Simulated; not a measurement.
C3H4FNO, SMILES `N#CCOCF`, relaxed with RKS PBE0-D4/def2-TZVP from a PBE-D4/def2-SVP geometry. The force threshold is 0.005 eV/Å; the program also tests the step.

The species carries charge 0 and has multiplicity 1.

Start:

```xyz
10

N    -1.019   -2.210    2.177
C    -0.761   -1.286    1.508
C    -0.450   -0.114    0.686
O     0.225   -0.525   -0.496
C     0.748    0.530   -1.222
F    -0.251    1.338   -1.735
H     0.180    0.586    1.290
H    -1.396    0.422    0.445
H     1.318    0.078   -2.060
H     1.405    1.182   -0.591
```

```csv
step,energy (eV),largest force (eV/Å),largest move (Å)
1,-9422.4474,1.643,0.000
2,-9422.5106,0.189,0.036
3,-9422.5140,0.043,0.009
4,-9422.5141,0.018,0.003
5,-9422.5142,0.022,0.008
6,-9422.5142,0.007,0.002
7,-9422.5142,0.001,0.001
```

End:

```xyz
10

N    -1.007   -2.181    2.155
C    -0.752   -1.279    1.492
C    -0.447   -0.107    0.682
O     0.210   -0.518   -0.495
C     0.748    0.522   -1.209
F    -0.242    1.322   -1.734
H     0.187    0.570    1.270
H    -1.381    0.417    0.452
H     1.310    0.085   -2.034
H     1.375    1.169   -0.580
```

Hardware: 4 threads of an Arm Neoverse V2 on a shared host. Wall time 20 s, peak host memory 0.48 GiB.
